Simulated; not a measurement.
Breaking the C1–O2 bond in CH4O (SMILES CO) (multiplicity 1 held, fragments rigid). Energies count from the point at 1.421 Å.
Geometry at that point (charge 0, multiplicity 1):
```xyz
6

C     -0.6298     0.1547     0.1504
O      0.6788    -0.2477    -0.2292
H     -0.7986     0.0500     1.2280
H     -1.3246    -0.5022    -0.3709
H     -0.8462     1.1881    -0.1429
H      1.3172     0.3169     0.2173
```

Signs of static correlation in cc-pVDZ, with CASSCF(4,3), from runs.

| R (Å) | T1 of restricted CCSD | ⟨S²⟩ of UHF | largest double amplitude of restricted CCSD | weight of the CASSCF reference in MRCISD | CASSCF natural occupations |
|---|---|---|---|---|---|
| 1.137 | 0.007 | 0.000 | 0.025 | 0.918 | 2.00 1.99 0.01 |
| 1.279 | 0.007 | 0.000 | 0.023 | 0.917 | 2.00 1.99 0.01 |
| 1.421 | 0.008 | 0.000 | 0.026 | 0.916 | 2.00 1.98 0.02 |
| 1.563 | 0.009 | 0.000 | 0.029 | 0.915 | 2.00 1.96 0.04 |
| 1.705 | 0.012 | 0.000 | … | 0.914 | 2.00 1.94 0.06 |
| 1.918 | 0.017 | 0.353 | 0.133 | 0.913 | 2.00 1.88 0.12 |
| 2.131 | 0.025 | 0.725 | 0.217 | 0.914 | 2.00 1.78 0.22 |
| 2.486 | 0.042 | 0.930 | … | 0.915 | 2.00 1.55 0.45 |
| 2.841 | 0.059 | 0.986 | 0.525 | 0.915 | 2.00 1.34 0.66 |
| 3.268 | 0.074 | 1.006 | 0.686 | 0.916 | 2.00 1.17 0.83 |
| 3.836 | 0.083 | 1.011 | 0.823 | 0.916 | 2.00 1.07 0.93 |
| 4.546 | 0.087 | 1.012 | 0.898 | 0.916 | 2.00 1.02 0.98 |

**Question.** What belongs in the gaps?

**Answer.** 
- 1.705, largest double amplitude of restricted CCSD: 0.050
- 2.486, largest double amplitude of restricted CCSD: 0.368

Doubts at one or more of the structures used: active orbitals that take no part (SC-NEVPT2 on CASSCF(4,3)/cc-pVDZ); a restricted determinant that unrestricted orbitals would lower (R-CCSD(T)/cc-pVDZ); other coupled-cluster roots lie near (R-CCSD(T)/cc-pVDZ); T1 above 0.05 (R-CCSD(T)/cc-pVDZ, U-CCSD(T)/cc-pVDZ); a spin-contaminated determinant (U-CCSD(T)/cc-pVDZ); the program's own flag: other amplitudes (U-CCSD(T)/cc-pVDZ).
